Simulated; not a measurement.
Input file for the program: U-wB97X-V/cc-pVTZ on BH3 (SMILES B), a point of a bond scan (R = 2.379 Å).

Input:
```yaml
crystal:
  periodic: [false, false, false]
  atoms:
    - {symbol: B, position_ang: [0.00000000, 0.00000000, 0.00000000]}
    - {symbol: H, position_ang: [-0.25452550, 2.36516710, -0.00289016]}
    - {symbol: H, position_ang: [-0.96039555, -0.70151079, -0.01499152]}
    - {symbol: H, position_ang: [1.08765831, -0.48107276, 0.01643660]}
basis:
  gaussian:
    orbitals: cc-pVTZ
hamiltonian:
  xc: {name: wB97X-V}
magnetization: {spin_polarized: true, initial_magnetization: 0}
```

Q: Give the final energy of this run.

A: -26.4582 hartree. Its determinant has ⟨S²⟩ = 0.32, a mixture of spin states.
